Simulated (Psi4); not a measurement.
# SiH3F (SMILES F[SiH3]): PBE0/aug-cc-pVDZ (sweep point 1)

What is the vertical ionisation energy of SiH3F at PBE0/aug-cc-pVDZ (sweep point 1)? 

Program for the calculation: Psi4 1.11.

## Step 1: The structure to begin with

SiH3F: 5 atoms, total charge 0, spin state singlet. As SMILES, `F[SiH3]`. Geometry: relaxed at PBE0-D4/def2-TZVP.

Bond lengths: F1–Si2 1.600 Å, Si2–H3 1.482 Å, Si2–H4 1.482 Å, Si2–H5 1.482 Å. Angles: F1–Si2–H3 108.3°, F1–Si2–H4 108.3°, F1–Si2–H5 108.3°, H3–Si2–H4 110.6°, H3–Si2–H5 110.6°, H4–Si2–H5 110.6°.

## Step 2: The energy at PBE0/aug-cc-pVDZ (sweep point 1)

Input file calc.dat:

```
memory 1600 mb

molecule {
  0 1
  F     -2.40864492     0.30764741     1.62138501
  Si     0.08182514    -0.03647171    -0.05801459
  H     -0.69504127    -0.36396125    -2.72819761
  H      1.45244350    -2.30149745     0.85340032
  H      1.66390385     2.25519916     0.23319220
  units au
  symmetry c1
}

set reference rks
set puream true
set scf_type pk
set dft_radial_points 99
set dft_spherical_points 590

energy('pbe0/aug-cc-pVDZ')
```

The run is started by

```sh
psi4 calc.dat calc.out -n 1
```

calc.out:

```text
[...]
  Running in c1 symmetry.
[...]
  Nuclear repulsion =   63.042807294126760
[...]
  Multiplicity = 1
[...]
  Nalpha       = 13
  Nbeta        = 13
[...]
    Number of basis functions: 77
[...]
   @RKS iter   1:  -390.91063031818231   -3.93988e-01   4.86711e-03 ADIIS/DIIS
[...]
   @RKS iter   7:  -390.96411768050399   -6.59492e-09   1.37721e-07 DIIS
[...]
    Orbital Energies [Eh]
    ---------------------
    Doubly Occupied:
       1A    -66.316709     2A    -24.785782     3A     -5.382068
       4A     -3.718584     5A     -3.714650     6A     -3.714649
       7A     -1.226277     8A     -0.588021     9A     -0.472463
      10A     -0.467109    11A     -0.467107    12A     -0.359054
      13A     -0.359041
[...]
  @RKS Final Energy:  -390.96411768050399
   => Energetics <=
    Nuclear Repulsion Energy =             63.0428072941267601
    One-Electron Energy =                -667.5395203116628409
    Two-Electron Energy =                 237.9559016914449785
    DFT Exchange-Correlation Energy =     -24.4233063544129045
    Empirical Dispersion Energy =           0.0000000000000000
    VV10 Nonlocal Energy =                  0.0000000000000000
    Total Energy =                       -390.9641176805039890
[...]
 Multipole Moments:
 ------------------------------------------------------------------------------------
     Multipole            Electronic (a.u.)      Nuclear  (a.u.)        Total (a.u.)
 ------------------------------------------------------------------------------------
 L = 1.  Multiply by 2.5417464519 to convert [e a0] to [Debye]
 Dipole X            :         -2.7878060            3.2256518            0.4378458
 Dipole Y            :          0.3853487           -0.4457978           -0.0604490
 Dipole Z            :          1.8801509           -2.1753133           -0.2951623
 Magnitude           :                                                    0.5314921
[...]
```

Run time: 8.1 s. Hardware: 1 thread of Intel Xeon Platinum 8488C (Sapphire Rapids), shared host; peak memory 0.98 GiB.

## Step 3: The doublet cation, same level

Input file job.dat:

```
memory 1.6 GB

molecule molecule1 {
  1 2
  F     -2.40864492     0.30764741     1.62138501
  Si     0.08182514    -0.03647171    -0.05801459
  H     -0.69504127    -0.36396125    -2.72819761
  H      1.45244350    -2.30149745     0.85340032
  H      1.66390385     2.25519916     0.23319220
  units au
  symmetry c1
}

set {
  reference            uks
  puream               true
  scf_type             pk
  dft_radial_points    99
  dft_spherical_points 590
  maxiter              150
}

energy_value, wavefunction = energy("pbe0/aug-cc-pVDZ", return_wfn=True)
```

The run is started by

```sh
psi4 -i job.dat -o job.out -n 1
```

job.out:

```text
[...]
  Running in c1 symmetry.
[...]
  Nuclear repulsion =   63.042807294126760
[...]
  Multiplicity = 2
[...]
  Nalpha       = 13
  Nbeta        = 12
[...]
    Number of basis functions: 77
[...]
   @UKS iter   1:  -390.46753409582516    4.91084e-02   4.00513e-03 ADIIS/DIIS
[...]
   @UKS iter  14:  -390.50703302092711   -1.32465e-07   7.47806e-07 DIIS
[...]
   @S^2 Observed:                7.592407135E-01
[...]
    Orbital Energies [Eh]
    ---------------------
    Alpha Occupied:
       1A    -66.627196     2A    -25.085352     3A     -5.691518
       4A     -4.029081     5A     -4.026323     6A     -4.021537
       7A     -1.514884     8A     -0.893085     9A     -0.779387
      10A     -0.758153    11A     -0.743086    12A     -0.691408
      13A     -0.641505
    Alpha Virtual:
      14A     -0.257612    15A     -0.206367    16A     -0.200705
      17A     -0.183900    18A     -0.117827    19A     -0.108327
      20A     -0.107997    21A     -0.088466    22A     -0.074519
      23A     -0.073429    24A     -0.039616    25A     -0.035563
[...]
  @UKS Final Energy:  -390.50703302092711
   => Energetics <=
    Nuclear Repulsion Energy =             63.0428072941267601
    One-Electron Energy =                -659.8151961865057729
    Two-Electron Energy =                 230.4189747326049655
    DFT Exchange-Correlation Energy =     -24.1536188611530740
    Empirical Dispersion Energy =           0.0000000000000000
    VV10 Nonlocal Energy =                  0.0000000000000000
    Total Energy =                       -390.5070330209271106
[...]
 Multipole Moments:
 ------------------------------------------------------------------------------------
     Multipole            Electronic (a.u.)      Nuclear  (a.u.)        Total (a.u.)
 ------------------------------------------------------------------------------------
 L = 1.  Multiply by 2.5417464519 to convert [e a0] to [Debye]
 Dipole X            :         -2.0544444            3.2256518            1.1712074
 Dipole Y            :          0.2191373           -0.4457978           -0.2266604
 Dipole Z            :          0.9135533           -2.1753133           -1.2617600
 Magnitude           :                                                    1.7364158
[...]
```

It took 17 s on 1 thread of Intel Xeon Platinum 8488C (Sapphire Rapids), shared host; peak memory 0.98 GiB.

## Step 4: What came out

At PBE0/aug-cc-pVDZ (sweep point 1):

| quantity | value |
| --- | --- |
| singlet SiH3F: total energy | -390.96412 Eh |
| singlet SiH3F: dipole moment | 1.35 D |
| singlet SiH3F: HOMO energy | -9.77 eV |
| singlet SiH3F: LUMO energy | -0.41 eV |
| singlet SiH3F: HOMO–LUMO gap | 9.36 eV |
| doublet cation: total energy | -390.50703 Eh |
| doublet cation: HOMO energy (highest over α and β) | -16.82 eV |
| doublet cation: LUMO energy (lowest over α and β) | -15.06 eV |
| doublet cation: ⟨S²⟩ | 0.759 |
| vertical ionisation energy (to the doublet cation) | 12.438 eV |

What this shows: Removing an electron at fixed nuclei costs 12.44 eV (1200 kJ/mol). −ε(HOMO) before ionisation, 9.77 eV, is 2.67 eV below this ionisation energy.
